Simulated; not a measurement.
Job for the program: R-CCSD(T)/aug-cc-pV(T+d)Z on Si2H6 (SMILES [SiH3][SiH3]). Files ending in .json are basis or fitting sets from the Basis Set Exchange.

Input:
```yaml
crystal:
  periodic: [false, false, false]
  atoms:
    - {symbol: Si, position_ang: [-0.42224677, -0.17064279, 5.23981039]}
    - {symbol: Si, position_ang: [-0.39306729, -0.16977596, 2.89615928]}
    - {symbol: H, position_ang: [-1.76996695, -0.55755153, 5.71966105]}
    - {symbol: H, position_ang: [-0.09492958, 1.18239471, 5.74750020]}
    - {symbol: H, position_ang: [0.57411721, -1.13894779, 5.75482025]}
    - {symbol: H, position_ang: [-0.68295668, -1.51223894, 2.34339411]}
    - {symbol: H, position_ang: [0.97424272, 0.22039609, 2.43984237]}
    - {symbol: H, position_ang: [-1.34854097, 0.81253999, 2.33586499]}
basis:
  gaussian:
    orbitals: aug-cc-pV_T+d_Z.json
magnetization: {spin_polarized: false}
correlation: {method: ccsd_t, electrons: outside_noble_gas}
scf: {lower_state_search: off}
```

It printed:

```
WARN dft: RAYON_NUM_THREADS=1 ignored (pool sized by the plan → 1); use --threads N
Functional definition: HF
these checks for a lower state are left out or cut short: stability, starts, cluster_reference, orbital_swaps, neighbouring_geometries, increment
integrals: 1.56 GiB planned
1386 factors; integrals over basis functions are off by at most 1.2e-3 eV
mean field: 0.77 GiB planned
mean field evaluation 1: about -15818.7350 eV, gradient 1.4e1 eV
mean field evaluation 2: about -15818.8023 eV, gradient 1.4e1 eV
mean field evaluation 4: about -15820.0552 eV, gradient 6.1e-1 eV
mean field evaluation 8: about -15820.0575 eV, gradient 3.0e-2 eV
mean field -15820.05748943 eV, -581.3763895165 hartree, gradient 6.5e-6 eV, S^2 0.000000; 0 other end points of the search recorded, 0 dependent functions left out
10 core orbitals not correlated
reference -15820.05748943 eV, -581.3763895165 hartree; 7, 7 occupied and 231, 231 virtual orbitals, 1386 factors
second order -7.32585139 eV of doubles, -0.00000000 eV of singles
coupled cluster: 1.74 GiB planned
cycle   1  -8.30412731 eV  change   -9.8e-1 eV  update   7.4e-2
cycle   2  -8.66488361 eV  change   -3.6e-1 eV  update   2.5e-2
cycle   3  -8.68129048 eV  change   -1.6e-2 eV  update   6.9e-3
cycle   4  -8.67714624 eV  change    4.1e-3 eV  update   2.6e-3
cycle   5  -8.67625415 eV  change    8.9e-4 eV  update   7.1e-4
cycle   6  -8.67621512 eV  change    3.9e-5 eV  update   2.0e-4
cycle   7  -8.67623753 eV  change   -2.2e-5 eV  update   4.9e-5
cycle   8  -8.67624943 eV  change   -1.2e-5 eV  update   1.5e-5
perturbative correction -0.26692704 eV, -0.0098093878 hartree
Total energy: -15829.00066590 eV, -581.7050451899 hartree
Checks for a lower state left out: stability, starts, cluster_reference, orbital_swaps, neighbouring_geometries, increment
```

The run converged.

Cost: about 7 core-minutes (a rough figure).
